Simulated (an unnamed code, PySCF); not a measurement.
System: C₄H₆ (charge 0, singlet). 
Geometry from a B3LYP-D3(BJ)/def2-TZVP (unnamed code) optimisation:
```
C
H 1 1.0762
C 1 1.4850 2 129.32
H 3 1.0762 1 129.32 2 0.00
C 1 1.4947 2 129.86 3 -81.22
H 5 1.0847 1 116.94 2 11.34
H 5 1.0895 6 114.30 1 146.14
C 1 1.4947 2 129.86 3 81.22
H 8 1.0847 1 116.94 2 -11.34
H 8 1.0895 9 114.30 3 146.14
```

Property: atomisation energy (electronic, to ground-state atoms), in kJ/mol. Cores are frozen in the correlated levels unless marked. UHF or UKS for open shells. Spin-orbit coupling is left out. No relativistic terms. The coupled-cluster limit lacks core correlation, which all-electron functionals hold. Basis-set limits of correlation are two-point, X^-3; Hartree-Fock from the larger set. The bracket is a focal-point correction in the basis named.

```csv
level,program,atomisation energy (kJ/mol)
HF/cc-pVDZ,unnamed code,2997.4
HF/def2-TZVPD,PySCF,3041.4
```

Task: Predict the RI-MP2/CBS(cc-pVTZ,cc-pVQZ)+[CCSD(T)-MP2]/cc-pVTZ result (unnamed code).

Result: 4115.7 kJ/mol
